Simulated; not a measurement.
Fluorite CeO2, treated with PBE (PAW).

Run with plane-wave cutoff 500 eV, 12×12×1 k mesh (along the axes of the cell as run), gaussian smearing 0.02 eV, scalar-relativistic PAW data made under PBE.

Task: What does this level give for the surface energy of the (111) face and ionisation potential of the slab?

Result: 
- surface energy of the (111) face: 0.67 J/m²
- ionisation potential of the slab: 6.33 eV

The slab of 18 atoms is relaxed and unreconstructed.

Spin–orbit coupling is not included.

Static lattice: no zero-point or thermal effects.

The program is a first-principles code.
